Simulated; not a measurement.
Input file:

```yaml
crystal:
  periodic: [false, false, false]
  atoms:
    - {symbol: B, position_ang: [0.000000, -0.774100, 1.802429]}
    - {symbol: Ge, position_ang: [0.000000, 0.212658, 0.039677]}
    - {symbol: O, position_ang: [0.000000, -0.552059, -1.414527]}
    - {symbol: H, position_ang: [0.000000, 1.740121, 0.261323]}
basis:
  gaussian: {orbitals: def2-SVP}
total_charge: 1
magnetization: {spin_polarized: false, initial_magnetization: 1}
correlation: {method: mp2, electrons: outside_noble_gas}
output: {forces: true}
```

```sh
$ dft run in.yaml --threads 1 --pin off --events-out ev --progress --plain --max-ram 2393MiB
```

Log:

```
637 factors; integrals over basis functions are off by at most 1.5e-3 eV
mean field evaluation 1: about -59158.8148 eV, gradient 7.7e1 eV
mean field evaluation 2: about -59158.8550 eV, gradient 7.6e1 eV
mean field evaluation 4: about -59169.7724 eV, gradient 3.3e1 eV
mean field evaluation 8: about -59174.7057 eV, gradient 1.3e0 eV
mean field evaluation 16: about -59174.7531 eV, gradient 3.0e-6 eV
mean field evaluation 32: about -59173.9982 eV, gradient 1.4e-6 eV
mean field evaluation 64: about -59172.4075 eV, gradient 1.8e0 eV
mean field evaluation 96: about -59172.2135 eV, gradient 1.9e-3 eV
mean field evaluation 128: about -59171.8436 eV, gradient 6.7e0 eV
mean field evaluation 160: about -59174.5806 eV, gradient 3.4e0 eV
mean field -59174.75311491 eV, -2174.6320668846 hartree, gradient 2.3e-6 eV, S^2 0.750000; 12 other end points of the search recorded, 0 dependent functions left out
mean field evaluation 192: about -59175.4393 eV, gradient 2.3e0 eV
unrestricted determinant -59175.52542335 eV, -2174.6604486963 hartree, S^2 1.5669
16 core orbitals not correlated: weight in the atoms' cores, before any rotation towards them, 0.994 or more for the frozen orbitals, at most 0.008 for the correlated occupied ones
reference -59174.75311491 eV, -2174.6320668846 hartree; 7, 6 occupied and 42, 43 virtual orbitals, 637 factors
second order -8.96129742 eV of doubles, -0.02892638 eV of singles
the calculation of the forces begins
Total energy: -59183.74333871 eV, -2174.9624515157 hartree
Atom 0 at     0.000000    -0.774100     1.802429 Å, force    -0.000000    -1.290165     1.633325 eV/Å
Atom 1 at     0.000000     0.212658     0.039677 Å, force     0.000000     2.534295    -1.427455 eV/Å
Atom 2 at     0.000000    -0.552059    -1.414527 Å, force    -0.000000    -0.886780    -0.376179 eV/Å
Atom 3 at     0.000000     1.740121     0.261323 Å, force    -0.000000    -0.357350     0.170309 eV/Å
Dipole moment:     0.000000    -0.083048     1.454556 e Å
```

Forces (eV/Å):
```
B    0.000 -1.290  1.633
Ge   0.000  2.534 -1.427
O    0.000 -0.887 -0.376
H    0.000 -0.357  0.170
```

Ran on 1 thread of Arm Neoverse V1, shared host: 7.5 s wall, 0.2 GiB peak host memory.
